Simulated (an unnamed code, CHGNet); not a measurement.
## Ga2S3 (Cc, No. 9): formation enthalpy by level of theory

No measured value is used here.

```
level (code)            value (eV/atom)
----------------------  ---------------
CHGNet-r²SCAN (CHGNet)           -0.817
LDA (unnamed code)                     -0.696
PBE (unnamed code)                        [?]
PBEsol (unnamed code)                     [?]
PBE-D3(BJ) (unnamed code)              -0.705
PBE-D4 (unnamed code)                  -0.703
r²SCAN-D4 (unnamed code)               -0.821
r²SCAN+rVV10 (unnamed code)            -0.816
```

What belongs in the gaps?


- PBE (unnamed code), value (eV/atom): -0.671
- PBEsol (unnamed code), value (eV/atom): -0.682

Each level is taken at its own relaxed cell. The unnamed code's density-functional and Hartree–Fock values are scalar-relativistic unless marked +SOC, with PAW data made under PBE.

Machine-learned potentials (CHGNet-r²SCAN) are trained on DFT data, which may include these solids.
